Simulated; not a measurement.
Energy of hypothetical lonsdaleite-type As (space group No. 194) less that of rhombohedral A7 As, by level of theory

No measured value is used here.

Problem. Put these levels in order of the energy of hypothetical lonsdaleite-type As (space group No. 194) less that of rhombohedral A7 As that they give for As, smallest first: PBE, PBE-D3(BJ), PBEsol.

Solution. PBE (156 meV/atom), PBEsol (205 meV/atom), PBE-D3(BJ) (241 meV/atom)

Each level is taken at its own relaxed cell. The program's density-functional and Hartree–Fock values are scalar-relativistic unless marked +SOC, with PAW data made under PBE.
